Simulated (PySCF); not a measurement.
## From orbital energies to excitation energies

1,2,3-pentatriene, C5H6.
SMILES: `C=C=C=CC`

Computed with TDDFT PBE0/def2-SVPD, vertical, gas phase, core orbitals frozen in the response in PySCF 2.14.0, density-fitted response routines. Isolated species at its PBE0-D3(BJ)/def2-SVP geometry, gas phase.

Orbital energies (eV): HOMO-3 -10.69, HOMO-2 -9.62, HOMO-1 -7.34, HOMO -6.72, LUMO -1.39, LUMO+1 0.43, LUMO+2 1.03.

Computed singlets:

```json
{"state": "S1", "E (eV)": "4.15", "f": "0.0000"}
{"state": "S2", "E (eV)": "5.26", "f": "0.479"}
{"state": "S3", "E (eV)": "5.57", "f": "0.0000"}
{"state": "S4", "E (eV)": "6.49", "f": "0.0031"}
{"state": "S5", "E (eV)": "6.99", "f": "0.190"}
{"state": "S6", "E (eV)": "7.08", "f": "0.013"}
{"state": "S7", "E (eV)": "7.44", "f": "0.014"}
{"state": "S8", "E (eV)": "7.45", "f": "0.229"}
{"state": "S9", "E (eV)": "7.50", "f": "0.370"}
{"state": "S10", "E (eV)": "7.91", "f": "0.0010"}
```

**Question.** Which orbital pair leads each of S1, S2, S3, S4 and S10, and how does its energy difference Δε compare with the excitation energy?

**Answer.** 

| state | leading configuration | weight | Δε (eV) | E (eV) | E − Δε (eV) | f | other configurations |
| --- | --- | --- | --- | --- | --- | --- | --- |
| S1 | HOMO-1→LUMO | 0.99 | 5.95 | 4.15 | -1.79 | 0.0000 | – |
| S2 | HOMO→LUMO | 0.90 | 5.32 | 5.26 | -0.07 | 0.479 | – |
| S3 | HOMO→LUMO+1 | 0.90 | 7.15 | 5.57 | -1.58 | 0.0000 | – |
| S4 | HOMO→LUMO+2 | 0.92 | 7.74 | 6.49 | -1.25 | 0.0031 | – |
| S10 | HOMO-3→LUMO | 0.96 | 9.30 | 7.91 | -1.39 | 0.0010 | – |

E − Δε runs from -1.79 to -0.07 eV. By orbital difference alone the order would be S2, S1, S3, S4, S10.

H and L stand for HOMO and LUMO. The other states: S5 6.99 eV, f 0.190, H-1→L+2 (50%), H-1→L+1 (46%); S6 7.08 eV, f 0.013, H→L+3 (91%); S7 7.44 eV, f 0.014, H→L+4 (95%); S8 7.45 eV, f 0.229, H-2→L (45%), H-1→L+2 (20%), H-1→L+3 (16%); S9 7.50 eV, f 0.370, H-2→L (45%), H-1→L+1 (21%), H-1→L+2 (18%).

**Question.** Which computed triplets share their leading configuration (75% or more) with a singlet, and how far apart are the partners?

**Answer.** 

```json
{"configuration": "HOMO→LUMO", "triplet": "T1", "E(T) (eV)": "2.64", "singlet": "S2", "E(S) (eV)": "5.26", "E(S) − E(T) (eV)": "+2.62"}
{"configuration": "HOMO-1→LUMO", "triplet": "T2", "E(T) (eV)": "3.82", "singlet": "S1", "E(S) (eV)": "4.15", "E(S) − E(T) (eV)": "+0.33"}
{"configuration": "HOMO→LUMO+1", "triplet": "T4", "E(T) (eV)": "5.32", "singlet": "S3", "E(S) (eV)": "5.57", "E(S) − E(T) (eV)": "+0.26"}
```

The 4 triplets are Tamm–Dancoff values, the singlets full response.

Summed over the main configurations (up to three a state, each over 8%) of all 10 singlets, the electron leaves HOMO with weight 4.57, HOMO-1 with weight 2.71, HOMO-3 with weight 0.96 and HOMO-2 with weight 0.90.

All these states lie below the vertical ionisation energy of 8.66 eV (ΔSCF).

Cost: the TDDFT PBE0/def2-SVPD run behind this (11 atoms in its input) took 38 s on one thread (processor not recorded).
